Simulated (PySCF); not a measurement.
# C₄H₁₂N₂: runs on many settings, part 2 of 3

PySCF 2.14.0. Atoms count from 0. Earlier steps stand in the parts before.

## (4) Spin-spin couplings: BLYP/pcSseg-1 in cyclohexane

The job: settings as JSON, then the geometry in Å.

```
{"job": {"kind": "j", "xc": "BLYP", "basis": "pcSseg-1", "solvent": "cyclohexane"}, "charge": 0, "multiplicity": 1}
C      2.069160    -0.281460     0.683092
N      0.908256    -0.504971    -0.151303
C     -0.266548     0.285231     0.187959
C     -0.171803     1.754583    -0.235758
C     -1.484141    -0.390383    -0.454190
N     -1.676183    -1.696037     0.152926
H      2.465932     0.743459     0.645317
H      1.803995    -0.508565     1.715938
H      2.857078    -0.965591     0.369434
H      1.148872    -0.352831    -1.127242
H     -0.387719     0.223225     1.274521
H      0.695487     2.228592     0.218172
H     -0.082149     1.828573    -1.318881
H     -1.059986     2.296944     0.076485
H     -2.381327     0.207294    -0.267460
H     -1.325649    -0.434305    -1.546377
H     -0.783867    -2.181226     0.149388
H     -2.338167    -2.246214    -0.383677
```

Level: BLYP/pcSseg-1 indirect spin-spin coupling, non-relativistic, IEF-PCM cyclohexane.

Output:

```text
coarse grid: 13912 points
cycle   1  E = -268.7888288223  dE =  3.410e-01  |g| = 7.025e-01  |ddm| = 3.568e+00
cycle   2  E = -268.5943736294  dE =  1.945e-01  |g| = 1.138e+00  |ddm| = 1.916e+00
cycle   3  E = -268.9116302879  dE = -3.173e-01  |g| = 1.062e-01  |ddm| = 1.306e+00
cycle   4  E = -268.9135398781  dE = -1.910e-03  |g| = 4.929e-02  |ddm| = 1.201e-01
cycle   5  E = -268.9140447493  dE = -5.049e-04  |g| = 8.454e-03  |ddm| = 4.123e-02
cycle   6  E = -268.9140550203  dE = -1.027e-05  |g| = 4.529e-03  |ddm| = 9.831e-03
cycle   7  E = -268.9140592530  dE = -4.233e-06  |g| = 5.978e-04  |ddm| = 3.750e-03
final grid: 131280 points
cycle   8  E = -268.9669289719  dE = -5.215e-05  |g| = 1.194e-02  |ddm| = 4.081e-02
cycle   9  E = -268.9668777103  dE =  5.126e-05  |g| = 1.851e-02  |ddm| = 2.744e-02
cycle  10  E = -268.9669646280  dE = -8.692e-05  |g| = 1.207e-03  |ddm| = 1.797e-02
cycle  11  E = -268.9669648983  dE = -2.704e-07  |g| = 4.434e-04  |ddm| = 1.353e-03
cycle  12  E = -268.9669649379  dE = -3.955e-08  |g| = 5.975e-05  |ddm| = 3.538e-04
cycle  13  E = -268.9669649384  dE = -5.380e-10  |g| = 3.387e-05  |ddm| = 7.459e-05
cycle  14  E = -268.9669649387  dE = -2.494e-10  |g| = 4.128e-06  |ddm| = 2.735e-05
converged SCF energy = -268.9669649387

Indirect spin-spin couplings (Hz)
  i      j    bonds     total        FC       PSO       DSO        SD
  0 C    1 N    1    -10.502    -9.879     0.095    -0.083    -0.635
  0 C    2 C    2     -0.635    -0.346    -0.288    -0.000         -
  0 C    3 C    3      0.962     0.982    -0.011    -0.009         -
  0 C    4 C    3      5.012     5.058     0.026    -0.072         -
  0 C    6 H    1    138.639   136.946     0.953     0.740         -
  0 C    7 H    1    147.132   145.512     0.886     0.734         -
  0 C    8 H    1    143.568   141.917     0.960     0.692         -
  0 C    9 H    2     -0.304    -0.240     0.302    -0.365         -
  0 C   10 H    3      3.471     3.458    -0.106     0.120         -
  0 C   13 H    4      0.186     0.246     0.242    -0.302         -
  0 C   14 H    4      1.257     1.318     0.291    -0.353         -
  0 C   15 H    4     -0.242    -0.199     0.254    -0.296         -
  1 N    2 C    1     -9.677    -9.339     0.410    -0.113    -0.636
  1 N    3 C    2      0.815     0.532     0.279    -0.001     0.006
  1 N    4 C    2     -3.577    -3.720     0.139    -0.020     0.024
  1 N    5 N    3      1.085     1.143    -0.055     0.005    -0.008
  1 N    6 H    2     -0.637    -0.545    -0.199     0.100     0.007
  1 N    7 H    2     -1.471    -1.311    -0.197     0.046    -0.010
  1 N    8 H    2     -2.532    -2.437    -0.163     0.057     0.011
  1 N    9 H    1    -71.227   -67.668    -2.857    -0.432    -0.270
  1 N   10 H    2     -2.029    -1.925    -0.091    -0.006    -0.007
  1 N   11 H    3     -0.227    -0.355     0.092     0.002     0.034
  1 N   12 H    3     -0.617    -0.608    -0.017    -0.002     0.010
  1 N   13 H    3     -1.725    -1.835    -0.045     0.178    -0.023
  1 N   14 H    3     -4.805    -4.877    -0.097     0.172    -0.002
  1 N   15 H    3     -2.078    -1.984    -0.051    -0.062     0.019
  1 N   16 H    4      0.613     0.606     0.231    -0.249     0.025
  2 C    3 C    1     44.845    45.261    -0.650     0.234         -
  2 C    4 C    1     51.159    51.806    -0.919     0.272         -
  2 C    5 N    2     -1.925    -2.035     0.103    -0.014     0.021
  2 C    6 H    3      1.241     1.306    -0.076     0.010         -
  2 C    7 H    3      1.983     1.987    -0.096     0.091         -
  2 C    8 H    3      9.568     9.691     0.338    -0.460         -
  2 C    9 H    2      0.179     0.153     0.186    -0.160         -
  2 C   10 H    1    157.508   155.881     0.371     1.256         -
  2 C   11 H    2     -2.422    -2.399     0.001    -0.024         -
  2 C   12 H    2     -3.051    -3.075     0.043    -0.018         -
  2 C   13 H    2     -0.616    -0.630     0.040    -0.026         -
  2 C   14 H    2     -1.112    -1.053    -0.081     0.022         -
  2 C   15 H    2     -1.749    -1.738    -0.058     0.046         -
  2 C   16 H    3      2.319     2.348    -0.242     0.212         -
  2 C   17 H    3      9.076     9.179     0.411    -0.514         -
  3 C    4 C    2      4.381     4.594    -0.239     0.026         -
  3 C    5 N    3     -1.889    -1.941     0.037     0.028    -0.013
  3 C    6 H    4      0.385     0.318    -0.109     0.175         -
  3 C    7 H    4      0.381     0.401     0.132    -0.152         -
  3 C    8 H    4     -0.549    -0.487     0.250    -0.312         -
  3 C    9 H    3      2.673     2.552     0.041     0.081         -
  3 C   10 H    2      0.038     0.127     0.005    -0.095         -
  3 C   11 H    1    140.148   138.019     1.415     0.714         -
  3 C   12 H    1    140.024   137.862     1.433     0.729         -
  3 C   13 H    1    139.463   137.357     1.413     0.694         -
  3 C   14 H    3      1.498     1.495    -0.087     0.090         -
  3 C   15 H    3      1.107     1.140    -0.056     0.024         -
  3 C   16 H    4     -0.265    -0.181     0.208    -0.292         -
  3 C   17 H    4      0.758     0.827     0.290    -0.360         -
  4 C    5 N    1     -9.560    -8.857     0.064    -0.079    -0.687
  4 C    9 H    3      0.402     0.378    -0.002     0.027         -
  4 C   10 H    2     -3.268    -3.221    -0.070     0.023         -
  4 C   11 H    3      9.592     9.678     0.305    -0.391         -
  4 C   12 H    3      2.750     2.745    -0.098     0.102         -
  4 C   13 H    3      1.046     1.058    -0.097     0.085         -
  4 C   14 H    1    153.200   151.535     0.688     0.977         -
  4 C   15 H    1    145.035   143.277     0.739     1.019         -
  4 C   16 H    2     -1.895    -1.984     0.349    -0.260         -
  4 C   17 H    2     -0.093    -0.006     0.286    -0.373         -
  5 N   10 H    3     -1.458    -1.425     0.016    -0.067     0.018
  5 N   11 H    4     -0.796    -0.833    -0.095     0.131     0.002
  5 N   13 H    4     -0.256    -0.294    -0.037     0.085    -0.011
  5 N   14 H    2     -4.073    -4.044    -0.118     0.074     0.015
  5 N   15 H    2     -0.203    -0.209    -0.136     0.119     0.022
  5 N   16 H    1    -68.553   -65.484    -2.542    -0.299    -0.229
  5 N   17 H    1    -67.725   -64.041    -3.125    -0.267    -0.292
  6 H    7 H    2     -8.465    -8.313     2.225    -2.377         -
  6 H    8 H    2     -8.602    -8.422     2.320    -2.500         -
  6 H    9 H    3      1.124     1.283     0.621    -0.780         -
  6 H   11 H    5      0.177    -0.200    -2.142     2.518         -
  6 H   14 H    5     -0.260    -0.086     0.962    -1.136         -
  6 H   15 H    5     -0.178    -0.014     0.819    -0.982         -
  6 H   16 H    6     -0.234    -0.109     0.758    -0.883         -
  6 H   17 H    6     -0.218    -0.012     1.134    -1.340         -
  7 H    8 H    2    -12.035   -11.828     2.347    -2.553         -
  7 H    9 H    3     10.923    11.389     3.124    -3.591         -
  7 H   12 H    5     -0.232    -0.012     1.137    -1.356         -
  7 H   13 H    5     -0.175    -0.022     0.760    -0.913         -
  7 H   14 H    5     -0.267    -0.109     0.827    -0.984         -
  7 H   15 H    5     -0.163     0.034     1.064    -1.260         -
  7 H   17 H    6     -0.172    -0.005     0.889    -1.056         -
  8 H    9 H    3      1.411     1.496     0.388    -0.472         -
  8 H   11 H    5     -0.213    -0.053     0.745    -0.904         -
  8 H   13 H    5     -0.234     0.001     1.276    -1.511         -
  8 H   15 H    5     -0.159    -0.021     0.755    -0.893         -
  9 H   10 H    3      9.687    10.128     2.998    -3.439         -
  9 H   11 H    4     -0.272    -0.142     0.121    -0.250         -
  9 H   13 H    4     -0.690    -0.450     1.416    -1.655         -
  9 H   14 H    4     -0.474    -0.244     1.387    -1.617         -
  9 H   17 H    5     -0.152     0.057     0.972    -1.181         -
 10 H   11 H    3      2.356     2.406     0.162    -0.212         -
 10 H   12 H    3      9.527     9.928     2.272    -2.673         -
 10 H   13 H    3      1.413     1.429     0.116    -0.133         -
 10 H   14 H    3      1.327     1.348     0.216    -0.238         -
 10 H   15 H    3      7.556     7.957     2.248    -2.649         -
 10 H   16 H    4     -0.238    -0.278    -0.368     0.409         -
 10 H   17 H    4     -0.424    -0.144     1.772    -2.051         -
 11 H   12 H    2    -10.382   -10.337     2.362    -2.408         -
 11 H   13 H    2    -11.261   -11.190     2.417    -2.488         -
 11 H   15 H    4     -0.540    -0.322     1.248    -1.466         -
 11 H   16 H    5     -0.256    -0.087     0.953    -1.122         -
 11 H   17 H    5      0.187     0.407     1.289    -1.510         -
 12 H   13 H    2    -11.069   -11.003     2.406    -2.472         -
 12 H   14 H    4     -0.216    -0.167     0.139    -0.188         -
 12 H   16 H    5     -0.162     0.003     0.814    -0.980         -
 12 H   17 H    5     -0.229    -0.066     0.905    -1.068         -
 13 H   14 H    4      0.430     0.202    -1.331     1.559         -
 13 H   16 H    5     -0.165     0.039     1.098    -1.302         -
 14 H   15 H    2     -7.383    -7.362     1.865    -1.886         -
 14 H   16 H    3     11.598    12.078     3.055    -3.535         -
 14 H   17 H    3      0.040     0.251     0.897    -1.108         -
 15 H   16 H    3      0.012     0.229     0.743    -0.961         -
 15 H   17 H    3      2.641     2.753     0.280    -0.392         -
 16 H   17 H    2     -4.922    -5.272     4.666    -4.315         -
```

It took 31 s on 1 thread of Arm Neoverse N1, shared host; peak memory 0.61 GiB.

This basis has no tight s functions, so the Fermi-contact terms are rough.

In short: J(C2,H10) 157.5 Hz, J(C4,H14) 153.2 Hz, J(C4,H15) 145.0 Hz (means over like pairs).

## (5) J couplings: wB97X/6-31G-J in acetone

Settings changed since step 4:

```diff
@@ -1,2 +1,2 @@
-{"job": {"kind": "j", "xc": "BLYP", "basis": "pcSseg-1", "solvent": "cyclohexane"}, "charge": 0, "multiplicity": 1}
+{"job": {"kind": "j", "xc": "wB97X", "basis": "6-31G-J", "solvent": "acetone", "scf": {"conv": 1e-08}, "grid": 3}, "charge": 0, "multiplicity": 1}
 C      2.069160    -0.281460     0.683092
```

Level: wB97X/6-31G-J indirect spin-spin coupling, non-relativistic, IEF-PCM acetone.

Output:

```text
final grid: 201976 points
cycle   1  E = -269.0102383532  dE =  7.974e-01  |g| = 3.638e-01  |ddm| = 3.472e+00
cycle   2  E = -269.0319019154  dE = -2.166e-02  |g| = 2.631e-01  |ddm| = 5.813e-01
cycle   3  E = -269.0454548367  dE = -1.355e-02  |g| = 3.998e-02  |ddm| = 2.113e-01
cycle   4  E = -269.0458749805  dE = -4.201e-04  |g| = 9.294e-03  |ddm| = 5.909e-02
cycle   5  E = -269.0458999327  dE = -2.495e-05  |g| = 3.275e-03  |ddm| = 1.578e-02
cycle   6  E = -269.0459040997  dE = -4.167e-06  |g| = 7.536e-04  |ddm| = 8.210e-03
cycle   7  E = -269.0459044260  dE = -3.263e-07  |g| = 4.151e-04  |ddm| = 2.704e-03
cycle   8  E = -269.0459045101  dE = -8.408e-08  |g| = 5.390e-05  |ddm| = 1.505e-03
cycle   9  E = -269.0459045128  dE = -2.709e-09  |g| = 2.070e-05  |ddm| = 3.158e-04
converged SCF energy = -269.0459045128

Indirect spin-spin couplings (Hz)
  i      j    bonds     total        FC       PSO       DSO        SD
  0 C    1 N    1     -4.129    -3.189    -0.220    -0.090    -0.630
  0 C    2 C    2      0.003     0.216    -0.216     0.003         -
  0 C    3 C    3      0.753     0.752     0.010    -0.009         -
  0 C    4 C    3      4.562     4.630     0.003    -0.071         -
  0 C    6 H    1    118.987   117.238     0.923     0.826         -
  0 C    7 H    1    122.741   121.052     0.861     0.829         -
  0 C    8 H    1    122.578   120.882     0.911     0.785         -
  0 C    9 H    2     -0.764    -0.659     0.226    -0.331         -
  0 C   10 H    3      3.883     3.769    -0.014     0.127         -
  0 C   11 H    4      0.406     0.289    -0.080     0.196         -
  0 C   12 H    4     -0.178    -0.088     0.083    -0.172         -
  0 C   14 H    4      0.770     0.963     0.155    -0.348         -
  0 C   15 H    4     -0.416    -0.254     0.130    -0.292         -
  0 C   16 H    5      0.164     0.125    -0.004     0.043         -
  1 N    2 C    1     -3.426    -2.818     0.116    -0.119    -0.605
  1 N    3 C    2      1.286     1.098     0.200    -0.003    -0.008
  1 N    4 C    2     -3.831    -3.904     0.072    -0.020     0.021
  1 N    5 N    3      1.101     1.143    -0.038     0.005    -0.009
  1 N    6 H    2      0.781     0.834    -0.155     0.082     0.019
  1 N    7 H    2     -1.105    -0.911    -0.234     0.037     0.003
  1 N    8 H    2     -2.252    -2.126    -0.199     0.048     0.025
  1 N    9 H    1    -65.973   -62.991    -2.443    -0.502    -0.038
  1 N   10 H    2     -1.428    -1.264    -0.153    -0.018     0.006
  1 N   11 H    3     -0.373    -0.507     0.114    -0.008     0.027
  1 N   12 H    3     -0.737    -0.776     0.037    -0.010     0.012
  1 N   13 H    3     -2.350    -2.528     0.016     0.171    -0.010
  1 N   14 H    3     -5.428    -5.546    -0.055     0.168     0.006
  1 N   15 H    3     -2.691    -2.570    -0.079    -0.063     0.021
  1 N   16 H    4      0.732     0.905     0.047    -0.234     0.015
  2 C    3 C    1     30.185    30.184    -0.236     0.237         -
  2 C    4 C    1     34.634    34.856    -0.498     0.275         -
  2 C    5 N    2     -1.913    -1.956     0.040    -0.015     0.018
  2 C    6 H    3      1.404     1.443    -0.057     0.017         -
  2 C    7 H    3      2.431     2.408    -0.076     0.099         -
  2 C    8 H    3     10.536    10.885     0.101    -0.449         -
  2 C    9 H    2     -1.003    -0.968     0.090    -0.126         -
  2 C   10 H    1    126.377   124.527     0.496     1.354         -
  2 C   11 H    2     -4.031    -4.093     0.071    -0.010         -
  2 C   12 H    2     -4.783    -4.858     0.078    -0.003         -
  2 C   13 H    2     -1.963    -2.090     0.141    -0.015         -
  2 C   14 H    2     -2.540    -2.629     0.053     0.035         -
  2 C   15 H    2     -3.883    -3.970     0.023     0.064         -
  2 C   16 H    3      3.035     2.902    -0.084     0.217         -
  2 C   17 H    3      9.418     9.759     0.161    -0.502         -
  3 C    4 C    2      4.829     4.924    -0.121     0.026         -
  3 C    5 N    3     -2.188    -2.227     0.024     0.028    -0.014
  3 C    6 H    4      0.331     0.199    -0.042     0.174         -
  3 C    7 H    4      0.231     0.283     0.096    -0.148         -
  3 C    8 H    4     -0.619    -0.448     0.136    -0.307         -
  3 C    9 H    3      2.832     2.662     0.083     0.088         -
  3 C   10 H    2     -1.278    -1.292     0.091    -0.077         -
  3 C   11 H    1    114.329   112.226     1.287     0.815         -
  3 C   12 H    1    114.892   112.795     1.269     0.827         -
  3 C   13 H    1    114.980   112.920     1.267     0.792         -
  3 C   14 H    3      2.097     1.993     0.011     0.093         -
  3 C   15 H    3      1.471     1.435     0.008     0.029         -
  3 C   16 H    4     -0.483    -0.323     0.129    -0.290         -
  3 C   17 H    4      0.581     0.780     0.156    -0.355         -
  4 C    5 N    1     -2.969    -2.013    -0.200    -0.087    -0.669
  4 C    6 H    4     -0.224    -0.071     0.125    -0.278         -
  4 C    8 H    4     -0.331    -0.167     0.123    -0.286         -
  4 C    9 H    3      0.519     0.457     0.030     0.032         -
  4 C   10 H    2     -4.788    -4.873     0.046     0.040         -
  4 C   11 H    3     10.893    11.105     0.173    -0.385         -
  4 C   12 H    3      3.435     3.335    -0.003     0.103         -
  4 C   13 H    3      1.802     1.715     0.002     0.086         -
  4 C   14 H    1    124.266   122.455     0.740     1.072         -
  4 C   15 H    1    120.567   118.705     0.759     1.103         -
  4 C   16 H    2     -2.886    -2.979     0.316    -0.223         -
  4 C   17 H    2     -1.364    -1.237     0.211    -0.338         -
  5 N    9 H    4      0.185     0.113    -0.031     0.084     0.019
  5 N   10 H    3     -2.092    -1.960    -0.088    -0.064     0.020
  5 N   11 H    4     -0.743    -0.808    -0.066     0.129     0.002
  5 N   12 H    4      0.194     0.151    -0.052     0.107    -0.012
  5 N   13 H    4     -0.239    -0.270    -0.044     0.084    -0.009
  5 N   14 H    2     -3.652    -3.540    -0.204     0.065     0.027
  5 N   15 H    2      1.140     1.103    -0.095     0.100     0.031
  5 N   16 H    1    -63.164   -60.526    -2.242    -0.377    -0.019
  5 N   17 H    1    -62.081   -59.127    -2.558    -0.340    -0.057
  6 H    7 H    2    -11.443   -10.162     0.902    -2.183         -
  6 H    8 H    2    -11.986   -10.644     0.967    -2.309         -
  6 H    9 H    3      1.364     1.966     0.096    -0.697         -
  6 H   11 H    5      1.170    -0.205    -1.096     2.471         -
  6 H   13 H    5     -0.495    -0.019     0.325    -0.802         -
  6 H   14 H    5     -0.702    -0.088     0.505    -1.119         -
  6 H   15 H    5     -0.548     0.011     0.407    -0.966         -
  6 H   16 H    6     -0.632    -0.150     0.397    -0.879         -
  6 H   17 H    6     -0.802     0.000     0.516    -1.319         -
  7 H    8 H    2    -15.023   -13.602     0.940    -2.362         -
  7 H    9 H    3     11.448    13.754     1.188    -3.494         -
  7 H   10 H    4      0.980    -0.107    -0.965     2.051         -
  7 H   12 H    5     -0.768     0.017     0.543    -1.328         -
  7 H   13 H    5     -0.527    -0.007     0.373    -0.892         -
  7 H   14 H    5     -0.650    -0.108     0.427    -0.969         -
  7 H   15 H    5     -0.671     0.047     0.523    -1.241         -
  7 H   16 H    6      0.415    -0.021    -0.296     0.732         -
  7 H   17 H    6     -0.683    -0.006     0.361    -1.039         -
  8 H    9 H    3      2.083     2.454     0.027    -0.397         -
  8 H   10 H    4     -0.830     0.146     0.552    -1.528         -
  8 H   11 H    5     -0.599    -0.042     0.327    -0.883         -
  8 H   12 H    5     -0.539     0.065     0.370    -0.974         -
  8 H   13 H    5     -0.793     0.078     0.613    -1.484         -
  8 H   14 H    5     -0.598     0.201     0.588    -1.387         -
  8 H   15 H    5     -0.549    -0.028     0.358    -0.879         -
  8 H   17 H    6     -0.613     0.020     0.351    -0.983         -
  9 H   10 H    3     10.050    12.217     1.167    -3.334         -
  9 H   11 H    4     -0.490    -0.206    -0.078    -0.206         -
  9 H   12 H    4      0.731    -0.186    -0.803     1.721         -
  9 H   13 H    4     -1.505    -0.533     0.639    -1.611         -
  9 H   14 H    4     -1.221    -0.301     0.655    -1.575         -
  9 H   15 H    4      0.842    -0.090    -0.747     1.679         -
  9 H   17 H    5     -0.716     0.058     0.375    -1.149         -
 10 H   11 H    3      3.477     3.639    -0.011    -0.151         -
 10 H   12 H    3     10.775    12.372     0.999    -2.596         -
 10 H   13 H    3      2.720     2.807    -0.012    -0.075         -
 10 H   14 H    3      2.398     2.506     0.074    -0.181         -
 10 H   15 H    3      8.335     9.891     1.015    -2.571         -
 10 H   17 H    4     -1.268     0.061     0.683    -2.012         -
 11 H   12 H    2    -13.057   -11.809     0.970    -2.217         -
 11 H   13 H    2    -14.208   -12.916     1.006    -2.297         -
 11 H   14 H    4     -0.489     0.327     0.598    -1.414         -
 11 H   15 H    4     -1.183    -0.362     0.609    -1.430         -
 11 H   16 H    5     -0.652    -0.061     0.518    -1.110         -
 11 H   17 H    5     -0.393     0.472     0.620    -1.485         -
 12 H   13 H    2    -13.764   -12.470     0.989    -2.283         -
 12 H   14 H    4     -0.343    -0.216     0.030    -0.157         -
 12 H   15 H    4      0.722    -0.040    -0.644     1.406         -
 12 H   16 H    5     -0.526     0.009     0.428    -0.963         -
 12 H   17 H    5     -0.690    -0.085     0.442    -1.047         -
 13 H   14 H    4      1.144     0.314    -0.727     1.557         -
 13 H   15 H    4     -0.465    -0.116     0.225    -0.573         -
 13 H   16 H    5     -0.674     0.050     0.557    -1.281         -
 13 H   17 H    5     -0.587     0.062     0.458    -1.106         -
 14 H   15 H    2    -10.680    -9.809     0.820    -1.691         -
 14 H   16 H    3     12.070    14.355     1.152    -3.437         -
 14 H   17 H    3      0.041     0.803     0.268    -1.030         -
 15 H   16 H    3      0.059     0.763     0.170    -0.874         -
 15 H   17 H    3      3.527     3.890    -0.048    -0.315         -
 16 H   17 H    2    -10.147    -7.953     1.796    -3.990         -
```

Run time: 53 s. Hardware: 1 thread of Arm Neoverse N1, shared host; peak memory 0.79 GiB.

Key values: J(C2,H10) 126.4 Hz, J(C4,H14) 124.3 Hz, J(C0,H6) 121.4 Hz (means over like pairs).

(Part 2 of 3 ends here.)
